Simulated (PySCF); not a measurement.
# r2SCAN/cc-pVDZ run of C5H8 (spiropentane)

What is the energy change on altering one bond length of C5H8 (spiropentane) at r2SCAN/cc-pVDZ? Input form: a Python script.

The results are computed with PySCF 2.14.0.

## 1. The structure to begin with

The species is C5H8 (13 atoms), meant as a singlet with charge 0. SMILES: `C1CC12CC2`. The coordinates come from a GFN2-xTB relaxation.

Bond lengths: C1–C2 1.514 Å, C1–C3 1.478 Å, C2–C3 1.478 Å, C3–C4 1.478 Å, C3–C5 1.478 Å, C4–C5 1.514 Å, C1–H6 1.081 Å, C1–H7 1.081 Å, C2–H8 1.081 Å, C2–H9 1.081 Å, C4–H10 1.081 Å, C4–H11 1.081 Å, C5–H12 1.081 Å, C5–H13 1.081 Å. Some angles: C1–C2–C3 59.2°, C2–C1–C3 59.2°, C1–C3–C2 61.6°, C1–C3–C4 137.6°, C1–C3–C5 137.6°, C2–C3–C4 137.5°, C2–C3–C5 137.5°, C4–C3–C5 61.6°, C3–C4–C5 59.2°, C3–C5–C4 59.2°.

## 2. The energy at r2SCAN/cc-pVDZ

The input, job.py:

```python
# spiropentane
from pyscf import gto, dft

system = gto.M(
    atom='''
C   -0.633700   0.282750   1.305530
C   -1.021880  -0.941280   0.503550
C    0.000380   0.000530   0.000490
C    1.368010  -0.070480  -0.555690
C    0.288030   0.729290  -1.252960
H   -0.053790   0.139370   2.206240
H   -1.344250   1.094330   1.371890
H   -1.993700  -0.953040   0.030880
H   -0.703750  -1.909020   0.863870
H    1.693820  -0.993430  -1.013800
H    2.160250   0.469120  -0.056700
H   -0.112210   0.344250  -2.180120
H    0.352800   1.807610  -1.223180
''',
    basis='cc-pvdz',
    max_memory=1860,
    spin=0,
    verbose=3,
)

myscf = dft.RKS(system)
myscf.xc = 'r2scan'
myscf.grids.level = 5
myscf.conv_tol = 1e-10
myscf.kernel()
if not myscf.converged:
    myscf = myscf.newton().run(myscf.mo_coeff, myscf.mo_occ)

e_tot = myscf.e_tot
print('Final energy', e_tot)
```

On the command line:

```
$ OMP_NUM_THREADS=1 python job.py
```

Log:

```text
converged SCF energy = -195.157585209852
Final energy -195.15758520985216
```

Wall time 56 s (1 thread of Intel Xeon at 2.70GHz, shared host); peak memory 0.64 GiB.

## 3. The distorted shape at the same level

The input, calc.py:

```python
from pyscf import gto, dft

system = gto.Mole()
system.atom = '''
C   -0.147793   0.288630   1.541864
C   -0.535973  -0.935400   0.739884
C    0.486287   0.006410   0.236824
C    1.853917  -0.064600  -0.319356
C    0.773937   0.735170  -1.016626
H    0.432117   0.145250   2.442574
H   -0.858343   1.100210   1.608224
H   -1.993700  -0.953040   0.030880
H   -0.217843  -1.903140   1.100204
H    2.179727  -0.987550  -0.777466
H    2.646157   0.475000   0.179634
H    0.373697   0.350130  -1.943786
H    0.838707   1.813490  -0.986846
'''
system.basis = 'cc-pvdz'
system.verbose = 3
system.max_memory = 1860
system.build()

mf = dft.RKS(system)
mf.xc = 'r2scan'
mf.grids.level = 5
mf.conv_tol = 1e-10
mf.kernel()
if not mf.converged:
    mf = mf.newton().run(mf.mo_coeff, mf.mo_occ)

etot = mf.e_tot
print(f'total energy: {etot:.8f} hartree')
```

On the command line:

```
$ OMP_NUM_THREADS=1 python calc.py
```

Log:

```text
converged SCF energy = -195.086304926668
total energy: -195.08630493 hartree
```

Run time: 58 s. Hardware: 1 thread of Intel Xeon at 2.70GHz, shared host; peak memory 0.64 GiB.

## 4. Outcome

At r2SCAN/cc-pVDZ:

| quantity | value |
| --- | --- |
| first shape: total energy | -195.15759 Eh |
| first shape: dipole moment | 0.00 D |
| first shape: HOMO energy | -6.71 eV |
| first shape: LUMO energy | 2.05 eV |
| first shape: HOMO–LUMO gap | 8.77 eV |
| distorted shape: total energy | -195.08630 Eh |
| distorted shape: dipole moment | 0.74 D |
| distorted shape: HOMO energy | -6.75 eV |
| distorted shape: LUMO energy | -0.75 eV |
| distorted shape: HOMO–LUMO gap | 6.00 eV |
| energy change with the C2–H8 bond stretched from 1.081 to 1.621 Å | 1.940 eV |

**Reading.** With the C2–H8 bond stretched from 1.081 to 1.621 Å the energy rises by 1.94 eV (45 kcal/mol). The first shape isn't relaxed at this level, so the change isn't measured from a minimum. Mulliken charges (first shape) run from -0.21 on C3 to +0.04 on H6.
